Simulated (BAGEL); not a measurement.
# RI-MP2/6-31G(d) (density fitting with qzvpp-jkfit, spherical functions) run of CHF3S (trifluoromethanethiol)

What is the energy change on altering one bond length of CHF3S (trifluoromethanethiol) at RI-MP2/6-31G* (density fitting with qzvpp-jkfit, spherical functions)? 

Program for the calculation: BAGEL 1.2.2.

2 further runs of the same task are left out: 2 set aside as unsound or not needed.

**1. The structure to begin with**

CHF3S: 6 atoms, total charge 0, spin state singlet. As SMILES, `FC(F)(F)S`. The shape is that of a PBE0-D4/def2-TZVP optimisation.

Bond lengths: F1–C2 1.331 Å, C2–F3 1.333 Å, C2–F4 1.333 Å, C2–S5 1.805 Å, S5–H6 1.343 Å. Angles: F1–C2–F3 108.2°, F1–C2–F4 108.2°, F1–C2–S5 108.0°, F3–C2–F4 106.9°, F3–C2–S5 112.7°, F4–C2–S5 112.7°, C2–S5–H6 93.2°.

**2. The energy at RI-MP2/6-31G(d) (density fitting with qzvpp-jkfit, spherical functions)**

Contents of input.json:

```json
{ "bagel": [

{
  "title": "molecule",
  "basis": "6-31gs.json",
  "df_basis": "qzvpp-jkfit",
  "angstrom": true,
  "geometry": [
    { "atom": "F", "xyz": [       0.555700,      -0.904600,       1.298300 ] },
    { "atom": "C", "xyz": [       0.126100,      -0.394900,       0.146500 ] },
    { "atom": "F", "xyz": [      -0.982300,      -1.045000,      -0.208500 ] },
    { "atom": "F", "xyz": [       1.041700,      -0.649700,      -0.788400 ] },
    { "atom": "S", "xyz": [      -0.150000,       1.372100,       0.387100 ] },
    { "atom": "H", "xyz": [      -0.549200,       1.558100,      -0.881200 ] }
  ]
},

{
  "title": "hf"
},

{
  "title": "mp2",
  "ncore": 9
}

]}
```

The basis set 6-31G* is read from a file made from the Basis Set Exchange's data (not shown).

Run with:

```console
BAGEL_NUM_THREADS=1 BAGEL input.json > input.out
```

The program printed:

```text
* using 1 threads per process

  ===============================================================
  ===============================================================

  *** Geometry ***

  { "atom" : "F", "xyz" : [      1.050121,     -1.709446,      2.453431 ] },
  { "atom" : "C", "xyz" : [      0.238294,     -0.746253,      0.276845 ] },
  { "atom" : "F", "xyz" : [     -1.856278,     -1.974764,     -0.394008 ] },
  { "atom" : "F", "xyz" : [      1.968528,     -1.227755,     -1.489860 ] },
  { "atom" : "S", "xyz" : [     -0.283459,      2.592893,      0.731513 ] },
  { "atom" : "H", "xyz" : [     -1.037838,      2.944382,     -1.665227 ] },

  Number of auxiliary basis functions:      452

  Since a DF basis is specified, we compute 2- and 3-index integrals:
    o Being stored without compression. Storage requirement is 0.021 GB

  Number of basis functions:       76
  Number of electrons      :       50

    * METHOD: MOLECULE                             0.20

  *** RHF ***

  === Nuclear Repulsion ===
   252.7108368531

      * DIIS with orbital gradients will be used.

  === RHF iteration (6-31gs.json) ===
      0       -734.00437169          0.02597092           0.07
      1       -734.16814546          0.01751138           0.07
      2       -734.26332543          0.00140942           0.07
      3       -734.26501847          0.00032564           0.07
      4       -734.26509027          0.00008194           0.07
      5       -734.26509773          0.00001982           0.07
      6       -734.26509805          0.00000489           0.07
      7       -734.26509807          0.00000116           0.06
      8       -734.26509807          0.00000050           0.05
      9       -734.26509807          0.00000016           0.05
     10       -734.26509807          0.00000005           0.05
     11       -734.26509807          0.00000002           0.05
     12       -734.26509807          0.00000000           0.07
    * SCF iteration converged.

    * Permanent dipole moment:
           (    0.194643,    -0.512844,     0.329984) a.u.

    * METHOD: HF                                   0.94

  *** RHF ***

  === Nuclear Repulsion ===
   252.7108368531

      * DIIS with orbital gradients will be used.

  === RHF iteration (6-31gs.json) ===
      0       -734.26509807          0.00000000           0.07
    * SCF iteration converged.

    * Permanent dipole moment:
           (    0.194643,    -0.512844,     0.329983) a.u.

  === DF-MP2 calculation ===

    * freezing 9 orbitals
    * 3-index integral transformation done
    * assembly done

      MP2 correlation energy:   -0.7513011776      0.04

      MP2 total energy:       -735.0163992452

    * METHOD: MP2                                  0.19

  ===============================================================
```

Wall time 1.5 s (1 thread of Arm Neoverse V2, shared host); peak memory 0.1 GiB.

**3. The distorted shape, same level**

Contents of job.json:

```json
{ "bagel" : [

{
  "title" : "molecule",
  "basis" : "6-31gs.json",
  "df_basis" : "qzvpp-jkfit",
  "angstrom" : true,
  "geometry" : [
    { "atom" : "F", "xyz" : [    0.721971,   -0.807078,    1.351554 ] },
    { "atom" : "C", "xyz" : [    0.292371,   -0.297378,    0.199754 ] },
    { "atom" : "F", "xyz" : [   -0.982300,   -1.045000,   -0.208500 ] },
    { "atom" : "F", "xyz" : [    1.207971,   -0.552178,   -0.735146 ] },
    { "atom" : "S", "xyz" : [    0.016271,    1.469622,    0.440354 ] },
    { "atom" : "H", "xyz" : [   -0.382929,    1.655622,   -0.827946 ] }
  ]
},
{
  "title" : "hf"
},
{
  "title" : "mp2",
  "ncore" : 9
}

]}
```

The basis set 6-31G* is read from a file made from the Basis Set Exchange's data (not shown).

Run with:

```console
BAGEL_NUM_THREADS=1 BAGEL job.json > job.out
```

The program printed:

```text
* using 1 threads per process

  ===============================================================
  ===============================================================

  *** Geometry ***

  { "atom" : "F", "xyz" : [      1.364327,     -1.525156,      2.554067 ] },
  { "atom" : "C", "xyz" : [      0.552501,     -0.561963,      0.377480 ] },
  { "atom" : "F", "xyz" : [     -1.856278,     -1.974764,     -0.394008 ] },
  { "atom" : "F", "xyz" : [      2.282734,     -1.043465,     -1.389225 ] },
  { "atom" : "S", "xyz" : [      0.030748,      2.777183,      0.832148 ] },
  { "atom" : "H", "xyz" : [     -0.723631,      3.128672,     -1.564591 ] },

  Number of auxiliary basis functions:      452

  Since a DF basis is specified, we compute 2- and 3-index integrals:
    o Being stored without compression. Storage requirement is 0.021 GB

  Number of basis functions:       76
  Number of electrons      :       50

    * METHOD: MOLECULE                             0.19

  *** RHF ***

  === Nuclear Repulsion ===
   245.3704452080

      * DIIS with orbital gradients will be used.

  === RHF iteration (6-31gs.json) ===
      0       -733.93590306          0.02735498           0.05
      1       -734.10099688          0.02008594           0.06
      2       -734.23380250          0.00163682           0.07
      3       -734.23610896          0.00057059           0.07
      4       -734.23631841          0.00014998           0.07
      5       -734.23634032          0.00005413           0.07
      6       -734.23634259          0.00002003           0.07
      7       -734.23634301          0.00000531           0.07
      8       -734.23634305          0.00000254           0.07
      9       -734.23634306          0.00000128           0.07
     10       -734.23634306          0.00000041           0.07
     11       -734.23634306          0.00000018           0.07
     12       -734.23634306          0.00000008           0.07
     13       -734.23634306          0.00000003           0.07
     14       -734.23634306          0.00000001           0.06
     15       -734.23634306          0.00000001           0.05
    * SCF iteration converged.

    * Permanent dipole moment:
           (   -0.089868,    -0.767937,     0.235986) a.u.

    * METHOD: HF                                   1.13

  *** RHF ***

  === Nuclear Repulsion ===
   245.3704452080

      * DIIS with orbital gradients will be used.

  === RHF iteration (6-31gs.json) ===
      0       -734.23634306          0.00000000           0.04
    * SCF iteration converged.

    * Permanent dipole moment:
           (   -0.089868,    -0.767937,     0.235986) a.u.

  === DF-MP2 calculation ===

    * freezing 9 orbitals
    * 3-index integral transformation done
    * assembly done

      MP2 correlation energy:   -0.7633564836      0.03

      MP2 total energy:       -734.9996995427

    * METHOD: MP2                                  0.14

  ===============================================================
```

Run time: 1.6 s. Hardware: 1 thread of Arm Neoverse V2, shared host; peak memory 0.1 GiB.

**4. What came out**

Level: RI-MP2/6-31G* (density fitting with qzvpp-jkfit, spherical functions), 9 core orbitals frozen.

| quantity | value |
| --- | --- |
| first shape: total energy | -735.01640 Eh |
| first shape: correlation energy (9 core orbitals frozen) | -751.3 mEh |
| distorted shape: total energy | -734.99970 Eh |
| distorted shape: correlation energy (9 core orbitals frozen) | -763.4 mEh |
| energy change with the C2–F3 bond stretched from 1.333 to 1.533 Å | 0.454 eV |

In words: With the C2–F3 bond stretched from 1.333 to 1.533 Å the energy rises by 0.45 eV (43.8 kJ/mol). The first shape isn't relaxed at this level, so the change isn't measured from a minimum.
